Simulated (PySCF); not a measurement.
# Static response to an electric field

Species: C5H8O.
Structure used (GFN2-xTB), in Å, numbered top down from 1:
```xyz
14
C5H8O angstrom
C      2.023   -0.162    0.181
C      0.634   -0.686    0.185
C     -0.482    0.026   -0.036
C     -1.843   -0.608   -0.023
C     -0.458    1.458   -0.333
O      0.502    2.191   -0.301
H      2.740   -0.965    0.030
H      2.238    0.318    1.138
H      2.150    0.603   -0.583
H      0.529   -1.745    0.393
H     -2.330   -0.477   -0.989
H     -2.473   -0.141    0.733
H     -1.777   -1.672    0.190
H     -1.455    1.860   -0.607
```

Level: wB97X-D/def2-SVPD (PySCF), static field, nuclei fixed, core orbitals frozen in the response. The polarisability tensor in these axes (au):

```
x   78.78 -3.73  4.25
y   -3.73 68.59 -4.49
z    4.25 -4.49 47.16
```

What are the eigenvalues, a third of the trace, and Δα (Δα² = ½Σ(αi − αj)² over the three pairs)?

Principal values 45.89, 67.74 and 80.89 au; mean 64.84 au = 9.61 Å³ = 10.69 × 10⁻⁴⁰ C²·m²/J; Δα = 30.62 au (47 % of the mean).

What is the dipole moment, and where does it point?

(-1.24, -2.54, 0.26) D, 2.84 D in size, pointing from the negative to the positive side. Measured along this direction, the outermost atoms are O6 at the negative end and H13 at the positive end.

Estimate the molar refractivity from the static electronic polarisability.

Lorentz–Lorenz: R = (4π/3)N_A α = 2.5225 cm³/(mol·Å³) × 9.61 Å³ = 24.2 cm³/mol, in the limit of long wavelengths.

How large is μ²/3kT at 500 K beside α?

In Gaussian units μ²/3kT = 38.82 Å³ against 9.61 Å³, a ratio of 4.04; the Debye molar polarisation (4π/3)N_A(α + μ²/3kT) is 122.2 cm³/mol, leaving out the vibrational part.

What would n − 1 = 2πNα be for an ideal gas of these molecules at 400 K and 1 atm, electronic part alone?

N = p/kT = 1.8347 × 10¹⁹ cm⁻³, so n − 1 = 2π × N × 9.61 × 10⁻²⁴ cm³ = 1108 × 10⁻⁶ at long wavelengths, for an ideal gas.

Give the principal axes and the span of the nuclei along them.

Largest value along (0.93, -0.34, 0.16), where the nuclei span 5.03 Å; middle along (0.36, 0.92, -0.13), 4.45 Å; least along (-0.11, 0.18, 0.98), 1.76 Å. The response follows the extents in order.

Geometry: GFN2-xTB, one conformer, isolated molecule. GFN2-xTB frequencies show an imaginary mode (25i cm⁻¹), so this geometry is no minimum at that level.

Timing: the TDDFT wB97X-D/def2-SVPD run behind this (14 atoms in its input) took 25 s (wall time) on one thread (processor not recorded).
